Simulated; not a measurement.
# C2H6F radical: geometry at several levels, part 3 of 4

Wanted for C2H6F radical: geometry at several levels. Spin multiplicity 2.

Gaussian bases. Earlier steps stand in the parts before.

## (5) Relaxation, LDA/def2-SVP

input.yaml reads:

```yaml
crystal:
  periodic: [false, false, false]
  atoms:
    - { symbol: F, position_ang: [1.67002964, -0.31472804, -0.33473774] }
    - { symbol: C, position_ang: [-0.55580399, 0.84638747, 0.87286238] }
    - { symbol: C, position_ang: [-1.28282635, 0.17296704, -0.23563638] }
    - { symbol: H, position_ang: [1.09382056, 0.22125548, 0.20425883] }
    - { symbol: H, position_ang: [-0.39492751, 1.93754889, 0.85585282] }
    - { symbol: H, position_ang: [-0.46136341, 0.35099212, 1.85408212] }
    - { symbol: H, position_ang: [-1.03336337, -0.90557907, -0.29558522] }
    - { symbol: H, position_ang: [-1.06393424, 0.6337117, -1.21966856] }
    - { symbol: H, position_ang: [-2.39025132, 0.2392644, -0.08955824] }
magnetization:
  spin_polarized: true
  initial_magnetization: 1
basis:
  gaussian: { orbitals: def2-SVP }
hamiltonian:
  xc: lda
relax:
  f_tol: 0.002
  max_steps: 150
```

On the command line:

```sh
$ dft run input.yaml --threads 2 --pin off --max-ram 5120MiB --backend cpu --events-out ev --progress --plain --runs-dir out
```

Output, cut to the lines that bear on the results:

```text
Warning: RAYON_NUM_THREADS=2 ignored (pool sized by the plan → 2); use --threads N
[...]
Functional definition: SPW92
[...]
812 factors; their error is unknown
[...]
mean field -4844.42977046 eV, -178.0295103921 hartree, gradient 4.6e-5 eV, S^2 0.751953; 0 other end points of the search recorded, 0 dependent functions left out
[...]
reference -4844.42979564 eV, -178.0295113174 hartree; 14, 13 occupied and 58, 59 virtual orbitals, 812 factors
[...]
Atom 4 at    -0.378581     1.961117     0.829220 Å, force    -0.000108    -0.000169     0.000064 eV/Å
Atom 5 at    -0.399474     0.357795     1.809922 Å, force    -0.000346     0.000175     0.000000 eV/Å
Atom 6 at    -0.888720    -0.852234    -0.382995 Å, force    -0.000205     0.000371    -0.000072 eV/Å
Atom 7 at    -1.149137     0.720098    -1.221971 Å, force     0.000005    -0.000306     0.000525 eV/Å
Atom 8 at    -2.345240     0.127099    -0.028311 Å, force     0.000104    -0.000271    -0.000102 eV/Å
Dipole moment:    -0.454395     0.244180     0.160480 e Å
```

Run time: 24 s. Hardware: 2 threads of Intel Xeon at 2.50GHz (Skylake/Cascade Lake), shared host; peak memory 0.14 GiB.

Relaxation path:

```csv
step,energy from step 1 (eV),largest force component (eV/Å)
1,0.0000,0.5398
2,-0.0256,0.2485
3,-0.0321,0.0807
4,-0.0334,0.0191
5,-0.0335,0.0203
6,-0.0336,0.0057
7,-0.0336,0.0114
8,-0.0337,0.0380
9,-0.0338,0.0154
10,-0.0338,0.0114
11,-0.0339,0.0053
12,-0.0339,0.0141
13,-0.0339,0.0078
14,-0.0339,0.0019
15,-0.0339,0.0006
```

Step 1 is the start.

Before: Bond lengths: C2–C3 1.487 Å, F1–H4 0.954 Å, C2–H5 1.103 Å, C2–H6 1.103 Å, C3–H7 1.109 Å, C3–H8 1.108 Å, C3–H9 1.119 Å. Angles: C2–C3–H7 111.8°, C2–C3–H8 112.2°, C2–C3–H9 111.1°, H7–C3–H8 108.2°, H7–C3–H9 106.7°, H8–C3–H9 106.7°, C3–C2–H5 120.5°, C3–C2–H6 120.1°, H5–C2–H6 116.4°.

After: Bond lengths: C2–C3 1.468 Å, F1–H4 0.966 Å, C2–H5 1.106 Å, C2–H6 1.107 Å, C3–H7 1.112 Å, C3–H8 1.110 Å, C3–H9 1.122 Å. Angles: C2–C3–H7 111.0°, C2–C3–H8 112.6°, C2–C3–H9 111.4°, H7–C3–H8 108.3°, H7–C3–H9 106.5°, H8–C3–H9 106.7°, C3–C2–H5 121.0°, C3–C2–H6 119.7°, H5–C2–H6 116.3°.

## (6) Relaxation, PBE-D4/def2-SVP

Changes to input.yaml since step 5:

```diff
@@ -18,3 +18,4 @@
 hamiltonian:
-  xc: lda
+  xc: pbe
+  dispersion: d4
 relax:
```

On the command line:

```sh
$ dft run input.yaml --threads 2 --pin off --max-ram 5120MiB --backend cpu --events-out ev --progress --plain --runs-dir out
```

Output:

```text
Warning: RAYON_NUM_THREADS=2 ignored (pool sized by the plan → 2); use --threads N
[... 7 set-up lines as earlier in the session ...]
812 factors; their error is unknown
mean field evaluation 1: about -4870.4271 eV, gradient 3.9e1 eV
mean field evaluation 2: about -4863.0586 eV, gradient 5.5e1 eV
mean field evaluation 4: about -4877.4469 eV, gradient 7.5e-1 eV
mean field evaluation 8: about -4877.4135 eV, gradient 2.3e-2 eV
mean field evaluation 16: about -4877.4135 eV, gradient 1.2e-5 eV
mean field -4877.41353481 eV, -179.2416413746 hartree, gradient 1.2e-5 eV, S^2 0.752995; 0 other end points of the search recorded, 0 dependent functions left out
the calculation of the forces begins
reference -4877.41356189 eV, -179.2416423700 hartree; 14, 13 occupied and 58, 59 virtual orbitals, 812 factors
relax step   1: F+E_penalty+E_count = -4877.50540784 eV  Δ(F+E_penalty+E_count) = +0.000e0 eV  max|allowed force component| = 2.136e-2 eV/Å  Δτ_max = 0.0000 Å  (28 SCF iters, accepted)
these checks for a lower state are left out or cut short: starts, cluster_reference, orbital_swaps, neighbouring_geometries, increment
812 factors; their error is unknown
mean field -4877.41352064 eV, -179.2416408538 hartree, gradient 8.8e-6 eV, S^2 0.752998; 0 other end points of the search recorded, 0 dependent functions left out
the calculation of the forces begins
reference -4877.41354771 eV, -179.2416418489 hartree; 14, 13 occupied and 58, 59 virtual orbitals, 812 factors
relax step   2: F+E_penalty+E_count = -4877.50542472 eV  Δ(F+E_penalty+E_count) = -1.687e-5 eV  max|allowed force component| = 8.871e-3 eV/Å  Δτ_max = 0.0037 Å  (24 SCF iters, accepted)
these checks for a lower state are left out or cut short: starts, cluster_reference, orbital_swaps, neighbouring_geometries, increment
812 factors; their error is unknown
mean field -4877.41354248 eV, -179.2416416565 hartree, gradient 6.0e-6 eV, S^2 0.752998; 0 other end points of the search recorded, 0 dependent functions left out
the calculation of the forces begins
reference -4877.41356956 eV, -179.2416426517 hartree; 14, 13 occupied and 58, 59 virtual orbitals, 812 factors
relax step   3: F+E_penalty+E_count = -4877.50543198 eV  Δ(F+E_penalty+E_count) = -7.259e-6 eV  max|allowed force component| = 1.320e-3 eV/Å  Δτ_max = 0.0021 Å  (23 SCF iters, accepted)
these checks for a lower state are left out or cut short: starts, cluster_reference, orbital_swaps, neighbouring_geometries, increment
812 factors; their error is unknown
mean field evaluation 32: about -4877.4136 eV, gradient 3.4e-4 eV
mean field -4877.41355723 eV, -179.2416421984 hartree, gradient 8.9e-6 eV, S^2 0.752999; 0 other end points of the search recorded, 0 dependent functions left out
the calculation of the forces begins
reference -4877.41358431 eV, -179.2416431936 hartree; 14, 13 occupied and 58, 59 virtual orbitals, 812 factors
relax step   4: F+E_penalty+E_count = -4877.50543644 eV  Δ(F+E_penalty+E_count) = -4.466e-6 eV  max|allowed force component| = 3.572e-3 eV/Å  Δτ_max = 0.0029 Å  (24 SCF iters, accepted)
these checks for a lower state are left out or cut short: starts, cluster_reference, orbital_swaps, neighbouring_geometries, increment
812 factors; their error is unknown
mean field -4877.41356735 eV, -179.2416425703 hartree, gradient 1.9e-5 eV, S^2 0.753000; 0 other end points of the search recorded, 0 dependent functions left out
the calculation of the forces begins
reference -4877.41359442 eV, -179.2416435654 hartree; 14, 13 occupied and 58, 59 virtual orbitals, 812 factors
relax step   5: F+E_penalty+E_count = -4877.50544130 eV  Δ(F+E_penalty+E_count) = -4.853e-6 eV  max|allowed force component| = 4.931e-3 eV/Å  Δτ_max = 0.0050 Å  (24 SCF iters, accepted)
these checks for a lower state are left out or cut short: starts, cluster_reference, orbital_swaps, neighbouring_geometries, increment
812 factors; their error is unknown
mean field -4877.41357713 eV, -179.2416429297 hartree, gradient 7.2e-6 eV, S^2 0.753000; 0 other end points of the search recorded, 0 dependent functions left out
the calculation of the forces begins
reference -4877.41360420 eV, -179.2416439246 hartree; 14, 13 occupied and 58, 59 virtual orbitals, 812 factors
relax step   6: F+E_penalty+E_count = -4877.50545063 eV  Δ(F+E_penalty+E_count) = -9.335e-6 eV  max|allowed force component| = 4.672e-3 eV/Å  Δτ_max = 0.0125 Å  (32 SCF iters, accepted)
these checks for a lower state are left out or cut short: starts, cluster_reference, orbital_swaps, neighbouring_geometries, increment
812 factors; their error is unknown
mean field -4877.41357568 eV, -179.2416428765 hartree, gradient 7.2e-6 eV, S^2 0.753000; 0 other end points of the search recorded, 0 dependent functions left out
the calculation of the forces begins
reference -4877.41360273 eV, -179.2416438707 hartree; 14, 13 occupied and 58, 59 virtual orbitals, 812 factors
relax step   7: F+E_penalty+E_count = -4877.50545940 eV  Δ(F+E_penalty+E_count) = -8.773e-6 eV  max|allowed force component| = 9.695e-3 eV/Å  Δτ_max = 0.0214 Å  (31 SCF iters, accepted)
these checks for a lower state are left out or cut short: starts, cluster_reference, orbital_swaps, neighbouring_geometries, increment
812 factors; their error is unknown
mean field -4877.41357189 eV, -179.2416427373 hartree, gradient 8.1e-5 eV, S^2 0.752999; 0 other end points of the search recorded, 0 dependent functions left out
the calculation of the forces begins
reference -4877.41359894 eV, -179.2416437315 hartree; 14, 13 occupied and 58, 59 virtual orbitals, 812 factors
relax step   8: F+E_penalty+E_count = -4877.50546812 eV  Δ(F+E_penalty+E_count) = -8.721e-6 eV  max|allowed force component| = 7.452e-3 eV/Å  Δτ_max = 0.0014 Å  (20 SCF iters, accepted)
these checks for a lower state are left out or cut short: starts, cluster_reference, orbital_swaps, neighbouring_geometries, increment
812 factors; their error is unknown
mean field -4877.41357274 eV, -179.2416427686 hartree, gradient 6.0e-5 eV, S^2 0.752997; 0 other end points of the search recorded, 0 dependent functions left out
the calculation of the forces begins
reference -4877.41359980 eV, -179.2416437628 hartree; 14, 13 occupied and 58, 59 virtual orbitals, 812 factors
relax step   9: F+E_penalty+E_count = -4877.50546787 eV  Δ(F+E_penalty+E_count) = +2.567e-7 eV  max|allowed force component| = 5.976e-3 eV/Å  Δτ_max = 0.0005 Å  (20 SCF iters, rejected (line search))
these checks for a lower state are left out or cut short: starts, cluster_reference, orbital_swaps, neighbouring_geometries, increment
812 factors; their error is unknown
mean field evaluation 64: about -4877.4136 eV, gradient 1.1e-2 eV
mean field -4877.41357260 eV, -179.2416427633 hartree, gradient 2.9e-5 eV, S^2 0.752998; 0 other end points of the search recorded, 0 dependent functions left out
the calculation of the forces begins
reference -4877.41359965 eV, -179.2416437575 hartree; 14, 13 occupied and 58, 59 virtual orbitals, 812 factors
relax step  10: F+E_penalty+E_count = -4877.50547136 eV  Δ(F+E_penalty+E_count) = -3.235e-6 eV  max|allowed force component| = 1.834e-3 eV/Å  Δτ_max = 0.0002 Å  (20 SCF iters, accepted)
these checks for a lower state are left out or cut short: starts, cluster_reference, orbital_swaps, neighbouring_geometries, increment
812 factors; their error is unknown
mean field -4877.41355680 eV, -179.2416421828 hartree, gradient 7.2e-6 eV, S^2 0.752996; 0 other end points of the search recorded, 0 dependent functions left out
the calculation of the forces begins
reference -4877.41358384 eV, -179.2416431764 hartree; 14, 13 occupied and 58, 59 virtual orbitals, 812 factors
relax step  11: F+E_penalty+E_count = -4877.50548232 eV  Δ(F+E_penalty+E_count) = -1.096e-5 eV  max|allowed force component| = 3.457e-3 eV/Å  Δτ_max = 0.0154 Å  (32 SCF iters, accepted)
these checks for a lower state are left out or cut short: starts, cluster_reference, orbital_swaps, neighbouring_geometries, increment
812 factors; their error is unknown
mean field -4877.41355650 eV, -179.2416421717 hartree, gradient 7.2e-6 eV, S^2 0.752995; 0 other end points of the search recorded, 0 dependent functions left out
the calculation of the forces begins
reference -4877.41358353 eV, -179.2416431649 hartree; 14, 13 occupied and 58, 59 virtual orbitals, 812 factors
relax step  12: F+E_penalty+E_count = -4877.50548703 eV  Δ(F+E_penalty+E_count) = -4.711e-6 eV  max|allowed force component| = 5.415e-3 eV/Å  Δτ_max = 0.0125 Å  (32 SCF iters, accepted)
these checks for a lower state are left out or cut short: starts, cluster_reference, orbital_swaps, neighbouring_geometries, increment
812 factors; their error is unknown
mean field -4877.41354906 eV, -179.2416418983 hartree, gradient 7.2e-6 eV, S^2 0.752995; 0 other end points of the search recorded, 0 dependent functions left out
the calculation of the forces begins
reference -4877.41357607 eV, -179.2416428909 hartree; 14, 13 occupied and 58, 59 virtual orbitals, 812 factors
relax step  13: F+E_penalty+E_count = -4877.50549034 eV  Δ(F+E_penalty+E_count) = -3.314e-6 eV  max|allowed force component| = 8.192e-3 eV/Å  Δτ_max = 0.0143 Å  (32 SCF iters, accepted)
these checks for a lower state are left out or cut short: starts, cluster_reference, orbital_swaps, neighbouring_geometries, increment
812 factors; their error is unknown
mean field -4877.41355822 eV, -179.2416422350 hartree, gradient 2.0e-5 eV, S^2 0.752995; 0 other end points of the search recorded, 0 dependent functions left out
the calculation of the forces begins
reference -4877.41358523 eV, -179.2416432276 hartree; 14, 13 occupied and 58, 59 virtual orbitals, 812 factors
relax step  14: F+E_penalty+E_count = -4877.50549245 eV  Δ(F+E_penalty+E_count) = -2.111e-6 eV  max|allowed force component| = 6.795e-3 eV/Å  Δτ_max = 0.0051 Å  (24 SCF iters, accepted)
these checks for a lower state are left out or cut short: starts, cluster_reference, orbital_swaps, neighbouring_geometries, increment
812 factors; their error is unknown
mean field evaluation 96: about -4877.4135 eV, gradient 1.4e-1 eV
mean field -4877.41355560 eV, -179.2416421385 hartree, gradient 7.2e-6 eV, S^2 0.752996; 0 other end points of the search recorded, 0 dependent functions left out
the calculation of the forces begins
reference -4877.41358259 eV, -179.2416431307 hartree; 14, 13 occupied and 58, 59 virtual orbitals, 812 factors
relax step  15: F+E_penalty+E_count = -4877.50549553 eV  Δ(F+E_penalty+E_count) = -3.080e-6 eV  max|allowed force component| = 2.377e-3 eV/Å  Δτ_max = 0.0102 Å  (32 SCF iters, accepted)
these checks for a lower state are left out or cut short: starts, cluster_reference, orbital_swaps, neighbouring_geometries, increment
812 factors; their error is unknown
mean field -4877.41356476 eV, -179.2416424751 hartree, gradient 7.2e-6 eV, S^2 0.752995; 0 other end points of the search recorded, 0 dependent functions left out
the calculation of the forces begins
reference -4877.41359175 eV, -179.2416434671 hartree; 14, 13 occupied and 58, 59 virtual orbitals, 812 factors
relax step  16: F+E_penalty+E_count = -4877.50549616 eV  Δ(F+E_penalty+E_count) = -6.257e-7 eV  max|allowed force component| = 1.739e-3 eV/Å  Δτ_max = 0.0128 Å  (32 SCF iters, accepted)
812 factors; their error is unknown
mean field -4877.41356476 eV, -179.2416424751 hartree, gradient 9.0e-6 eV, S^2 0.752995; 1 other end points of the search recorded, 0 dependent functions left out
the calculation of the forces begins
reference -4877.41359175 eV, -179.2416434671 hartree; 14, 13 occupied and 58, 59 virtual orbitals, 812 factors
Total energy: -4877.50552315 eV, -179.2450218838 hartree
Atom 0 at     1.675883    -0.223485    -0.404209 Å, force    -0.001739     0.000724     0.001572 eV/Å
Atom 1 at    -0.558506     0.825147     0.889586 Å, force    -0.001512     0.000467     0.000560 eV/Å
Atom 2 at    -1.281447     0.159208    -0.226057 Å, force     0.000032    -0.001687    -0.000945 eV/Å
Atom 3 at     1.092667     0.228600     0.199010 Å, force     0.001286    -0.000144    -0.001414 eV/Å
Atom 4 at    -0.367889     1.911428     0.860015 Å, force     0.000675    -0.000083    -0.000264 eV/Å
Atom 5 at    -0.497724     0.342410     1.879801 Å, force     0.000799    -0.000381     0.000289 eV/Å
Atom 6 at    -1.104506    -0.934958    -0.240806 Å, force    -0.000303     0.001026    -0.000244 eV/Å
Atom 7 at    -0.990125     0.569358    -1.213731 Å, force    -0.000183    -0.000277     0.000512 eV/Å
Atom 8 at    -2.386971     0.304111    -0.131739 Å, force     0.000944     0.000355    -0.000066 eV/Å
Dipole moment:    -0.439393     0.181151     0.215430 e Å
```

It took 43 s on 2 threads of Intel Xeon at 2.50GHz (Skylake/Cascade Lake), shared host; peak memory 0.14 GiB.

Step by step:

```
step  E - E(step 1) (eV)  largest force component (eV/Å)
   1              0.0000                          0.0214
   2              0.0000                          0.0089
   3              0.0000                          0.0013
   4              0.0000                          0.0036
   5              0.0000                          0.0049
   6              0.0000                          0.0047
   7             -0.0001                          0.0097
   8             -0.0001                          0.0075
   9             -0.0001                          0.0060
  10             -0.0001                          0.0018
  11             -0.0001                          0.0035
  12             -0.0001                          0.0054
  13             -0.0001                          0.0082
  14             -0.0001                          0.0068
  15             -0.0001                          0.0024
  16             -0.0001                          0.0017
```

Step 1 is the start. Step 9 was tried and not accepted.

Before: Bond lengths: C2–C3 1.487 Å, F1–H4 0.954 Å, C2–H5 1.103 Å, C2–H6 1.103 Å, C3–H7 1.109 Å, C3–H8 1.108 Å, C3–H9 1.119 Å. Angles: C2–C3–H7 111.8°, C2–C3–H8 112.2°, C2–C3–H9 111.1°, H7–C3–H8 108.2°, H7–C3–H9 106.7°, H8–C3–H9 106.7°, C3–C2–H5 120.5°, C3–C2–H6 120.1°, H5–C2–H6 116.4°.

After: Bond lengths: C2–C3 1.487 Å, F1–H4 0.953 Å, C2–H5 1.103 Å, C2–H6 1.103 Å, C3–H7 1.108 Å, C3–H8 1.108 Å, C3–H9 1.119 Å. Angles: C2–C3–H7 112.0°, C2–C3–H8 112.0°, C2–C3–H9 111.0°, H7–C3–H8 108.1°, H7–C3–H9 106.7°, H8–C3–H9 106.7°, C3–C2–H5 120.3°, C3–C2–H6 120.3°, H5–C2–H6 116.4°.

(Continued in part 4 of 4.)
